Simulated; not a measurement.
Input for the program: R-RI-MP2/aug-cc-pV(T+d)Z on H2O (SMILES O) with ghost functions, monomers drawn apart or pushed together. Files ending in .json are basis or fitting sets from the Basis Set Exchange.

Input:
```yaml
crystal:
  periodic: [false, false, false]
  atoms:
    - {symbol: O, position_ang: [0.25536175, -0.53033593, 0.32901628]}
    - {symbol: H, position_ang: [-0.44668994, -0.95934262, -0.17215458]}
    - {symbol: H, position_ang: [0.69917444, 0.06262352, -0.28711103]}
basis:
  gaussian:
    orbitals: aug-cc-pV_T+d_Z.json
    fitting: {mean_field: def2-universal-JKFIT, correlation: aug-cc-pVTZ-RIFIT.json}
    ghost_atoms:
      - {symbol: O, position_ang: [-0.60164266, 0.66893016, 2.51478175]}
      - {symbol: Si, position_ang: [-0.00543000, 0.16256001, 3.95769363]}
      - {symbol: H, position_ang: [-0.28951266, 0.23206407, 1.70408000]}
      - {symbol: H, position_ang: [-0.30511038, -1.26963805, 4.22024006]}
      - {symbol: H, position_ang: [-0.65272874, 0.98931765, 4.99913355]}
      - {symbol: H, position_ang: [1.46840005, 0.33344077, 4.05023415]}
magnetization: {spin_polarized: false}
correlation: {method: mp2, electrons: outside_noble_gas}
scf: {lower_state_search: off}
```

Program output:

```
WARN dft: RAYON_NUM_THREADS=1 ignored (pool sized by the plan → 1); use --threads N
Functional definition: HF
these checks for a lower state are left out or cut short: stability, starts, cluster_reference, orbital_swaps, neighbouring_geometries, increment
integrals: 0.25 GiB planned
390 factors; integrals over basis functions are off by at most 1.1e0 eV
mean field: 0.43 GiB planned
mean field evaluation 1: about -2067.8290 eV, gradient 3.4e1 eV
mean field evaluation 2: about -2068.9736 eV, gradient 2.2e1 eV
mean field evaluation 4: about -2069.7050 eV, gradient 3.3e-1 eV
mean field -2069.70556817 eV, -76.0602767334 hartree, gradient 1.0e-6 eV, S^2 0.000000; 0 other end points of the search recorded, 0 dependent functions left out
1 core orbitals not correlated
635 factors; their error is unknown
reference -2069.70556817 eV, -76.0602767334 hartree; 4, 4 occupied and 280, 280 virtual orbitals, 635 factors
second order -7.32653584 eV of doubles, -0.00000000 eV of singles
Total energy: -2077.03210401 eV, -76.3295219596 hartree
Checks for a lower state left out: stability, starts, cluster_reference, orbital_swaps, neighbouring_geometries, increment
```

The calculation finished and met its thresholds.

Cost: around 2.7 core-seconds (rough).
